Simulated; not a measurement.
**Molecular dynamics of C₂H₉B**

Input file:

```yaml
crystal:
  periodic: [false, false, false]
  atoms:
    - { symbol: B, position_ang: [-0.4077, 1.4361, 0.1507] }
    - { symbol: C, position_ang: [0.3695, -0.0793, -0.5785] }
    - { symbol: C, position_ang: [-0.0512, -1.4185, 0.0248] }
    - { symbol: H, position_ang: [-1.5615, 1.3061, 0.2609] }
    - { symbol: H, position_ang: [0.0873, 2.4029, -0.2761] }
    - { symbol: H, position_ang: [0.348, 0.5801, 0.6629] }
    - { symbol: H, position_ang: [0.2403, 1.1223, 1.48] }
    - { symbol: H, position_ang: [1.4581, -0.0135, -0.648] }
    - { symbol: H, position_ang: [0.0035, -0.0469, -1.6056] }
    - { symbol: H, position_ang: [0.3318, -2.2498, -0.5682] }
    - { symbol: H, position_ang: [0.3185, -1.5414, 1.0446] }
    - { symbol: H, position_ang: [-1.1364, -1.4981, 0.0523] }
magnetization:
  spin_polarized: true
basis:
  gaussian: { orbitals: "6-31G" }
hamiltonian:
  xc: r2scan
md:
  timestep: 0.5
  n_steps: 150
  ensemble: nve
  temperature: 100.0
  initial_velocities: maxwell_boltzmann
  seed: 674323
```

Launched with:

```bash
$ dft run input.yaml --threads 1 --pin off --max-ram 2048MiB --backend cpu --events-out ev --progress --plain --runs-dir out
```

It starts from a rough guess of a transition structure, not a stationary point.

Output, in part (one step line in 6, the closing report, with atoms numbered from 0):

```
md step     0: t =     0.00 fs  T =   100.0 K  F+E_penalty+E_count = -2891.78794365 eV  E_kin = 0.129260 eV  conserved = -2891.65868365 eV  (26 SCF iters)
md step     6: t =     3.00 fs  T =   137.8 K  F+E_penalty+E_count = -2891.83624909 eV  E_kin = 0.178069 eV  conserved = -2891.65818055 eV  (26 SCF iters)
md step    12: t =     6.00 fs  T =   310.7 K  F+E_penalty+E_count = -2892.06073557 eV  E_kin = 0.401559 eV  conserved = -2891.65917684 eV  (27 SCF iters)
md step    18: t =     9.00 fs  T =   353.9 K  F+E_penalty+E_count = -2892.11559481 eV  E_kin = 0.457420 eV  conserved = -2891.65817480 eV  (26 SCF iters)
md step    24: t =    12.00 fs  T =   519.8 K  F+E_penalty+E_count = -2892.33081704 eV  E_kin = 0.671856 eV  conserved = -2891.65896118 eV  (26 SCF iters)
md step    30: t =    15.00 fs  T =   641.5 K  F+E_penalty+E_count = -2892.48841378 eV  E_kin = 0.829219 eV  conserved = -2891.65919526 eV  (26 SCF iters)
md step    36: t =    18.00 fs  T =   700.3 K  F+E_penalty+E_count = -2892.56486380 eV  E_kin = 0.905252 eV  conserved = -2891.65961153 eV  (25 SCF iters)
md step    42: t =    21.00 fs  T =   611.2 K  F+E_penalty+E_count = -2892.44839590 eV  E_kin = 0.790050 eV  conserved = -2891.65834563 eV  (26 SCF iters)
md step    48: t =    24.00 fs  T =   592.6 K  F+E_penalty+E_count = -2892.42406447 eV  E_kin = 0.766032 eV  conserved = -2891.65803291 eV  (25 SCF iters)
md step    54: t =    27.00 fs  T =   669.1 K  F+E_penalty+E_count = -2892.52423193 eV  E_kin = 0.864915 eV  conserved = -2891.65931711 eV  (24 SCF iters)
md step    60: t =    30.00 fs  T =   738.1 K  F+E_penalty+E_count = -2892.61357920 eV  E_kin = 0.954048 eV  conserved = -2891.65953125 eV  (25 SCF iters)
md step    66: t =    33.00 fs  T =   704.3 K  F+E_penalty+E_count = -2892.56924966 eV  E_kin = 0.910414 eV  conserved = -2891.65883519 eV  (25 SCF iters)
md step    72: t =    36.00 fs  T =   659.3 K  F+E_penalty+E_count = -2892.51020939 eV  E_kin = 0.852223 eV  conserved = -2891.65798632 eV  (25 SCF iters)
md step    78: t =    39.00 fs  T =   739.3 K  F+E_penalty+E_count = -2892.61484726 eV  E_kin = 0.955675 eV  conserved = -2891.65917262 eV  (25 SCF iters)
md step    84: t =    42.00 fs  T =   772.6 K  F+E_penalty+E_count = -2892.65823254 eV  E_kin = 0.998698 eV  conserved = -2891.65953485 eV  (25 SCF iters)
md step    90: t =    45.00 fs  T =   756.3 K  F+E_penalty+E_count = -2892.63686176 eV  E_kin = 0.977567 eV  conserved = -2891.65929461 eV  (25 SCF iters)
md step    96: t =    48.00 fs  T =   682.9 K  F+E_penalty+E_count = -2892.54116931 eV  E_kin = 0.882726 eV  conserved = -2891.65844296 eV  (26 SCF iters)
md step   102: t =    51.00 fs  T =   647.4 K  F+E_penalty+E_count = -2892.49515019 eV  E_kin = 0.836852 eV  conserved = -2891.65829868 eV  (27 SCF iters)
md step   108: t =    54.00 fs  T =   677.8 K  F+E_penalty+E_count = -2892.53508081 eV  E_kin = 0.876183 eV  conserved = -2891.65889774 eV  (25 SCF iters)
md step   114: t =    57.00 fs  T =   761.5 K  F+E_penalty+E_count = -2892.64396623 eV  E_kin = 0.984303 eV  conserved = -2891.65966322 eV  (26 SCF iters)
md step   120: t =    60.00 fs  T =   764.3 K  F+E_penalty+E_count = -2892.64709432 eV  E_kin = 0.987943 eV  conserved = -2891.65915146 eV  (24 SCF iters)
md step   126: t =    63.00 fs  T =   760.8 K  F+E_penalty+E_count = -2892.64199258 eV  E_kin = 0.983464 eV  conserved = -2891.65852829 eV  (25 SCF iters)
md step   132: t =    66.00 fs  T =   681.6 K  F+E_penalty+E_count = -2892.53932479 eV  E_kin = 0.881028 eV  conserved = -2891.65829637 eV  (26 SCF iters)
md step   138: t =    69.00 fs  T =   695.2 K  F+E_penalty+E_count = -2892.55799544 eV  E_kin = 0.898597 eV  conserved = -2891.65939807 eV  (25 SCF iters)
md step   144: t =    72.00 fs  T =   693.4 K  F+E_penalty+E_count = -2892.55564858 eV  E_kin = 0.896260 eV  conserved = -2891.65938850 eV  (26 SCF iters)
md step   150: t =    75.00 fs  T =   729.8 K  F+E_penalty+E_count = -2892.60233182 eV  E_kin = 0.943316 eV  conserved = -2891.65901628 eV  (26 SCF iters)
Total energy: -2892.60234190 eV, -106.3011753884 hartree
Atom 0 at    -0.353142     1.153424    -0.320762 Å, force    -0.520693     3.036882     0.807303 eV/Å
Atom 1 at     0.321607    -0.093370    -0.757072 Å, force     0.165783    -2.297443    -1.291569 eV/Å
Atom 2 at    -0.079900    -1.384469    -0.043208 Å, force     0.052298    -0.348461     1.166114 eV/Å
Atom 3 at    -1.203855     1.273107     0.569506 Å, force     0.406948    -0.304792    -0.657121 eV/Å
Atom 4 at     0.070947     2.208276    -0.816490 Å, force    -0.489078    -0.504303     0.253087 eV/Å
Atom 5 at     0.053574     2.215304     5.091607 Å, force     0.759317     0.316388     0.788657 eV/Å
Atom 6 at     0.570537     2.430368     5.628654 Å, force    -0.759370    -0.316359    -0.788849 eV/Å
Atom 7 at     1.405429     0.066698    -0.779065 Å, force     0.280405    -0.033616     0.022445 eV/Å
Atom 8 at     0.082590    -0.273385    -1.836607 Å, force     0.105764     0.523525     0.144202 eV/Å
Atom 9 at     0.199244    -2.320372    -0.582271 Å, force    -0.243236     0.556674     0.296495 eV/Å
Atom 10 at     0.413865    -1.396994     0.959995 Å, force    -0.292434    -0.252221    -0.493243 eV/Å
Atom 11 at    -1.175168    -1.347682     0.161706 Å, force     0.534295    -0.376274    -0.247521 eV/Å
Dipole moment:     0.079215    -0.157253    -0.094165 e Å
```

All steps were run. The conserved energy stayed within 0.14 meV per atom of its start (net change -0.028 meV per atom), so the integration is sound. The kinetic energy rose, since the run started high on the potential surface and went downhill. It ends in pieces (C2H7B + H2), so much of that is their flight and rotation, not heat. A run of 0.075 ps of so small a system gives no equilibrium averages. The orbitals stay closed-shell, which can raise the energy where a bond breaks towards radicals; this wasn't checked here. Limits of this set-up: no polarisation functions.

The planned step would form B1–H7, C2–H6 and break B1–C2, H6–H7. These pairs go: B1–H7 1.51 → 6.15 Å, C2–H6 1.41 → 6.29 Å, B1–C2 1.85 → 1.48 Å, H6–H7 0.99 → 0.78 Å. In the last frame they stand as before the step (other bonds may differ from the relaxed reactants and products). Also parted: B1–H6 1.25 → 5.53 Å. It ends as C2H7B + H2. Pairs count as bonded within 1.25 times the sum of covalent radii (0.12 Å more for H–H).

Last frame:

```xyz
12
Properties=species:S:1:pos:R:3
B -0.353 1.153 -0.321
C 0.322 -0.093 -0.757
C -0.080 -1.385 -0.043
H -1.204 1.273 0.570
H 0.071 2.208 -0.817
H 0.054 2.215 5.092
H 0.571 2.430 5.629
H 1.405 0.067 -0.779
H 0.083 -0.273 -1.837
H 0.199 -2.320 -0.582
H 0.414 -1.397 0.960
H -1.175 -1.348 0.162
```

The run took 16 min on 1 thread of Arm Neoverse N1, on a shared host, peak memory 0.16 GiB.
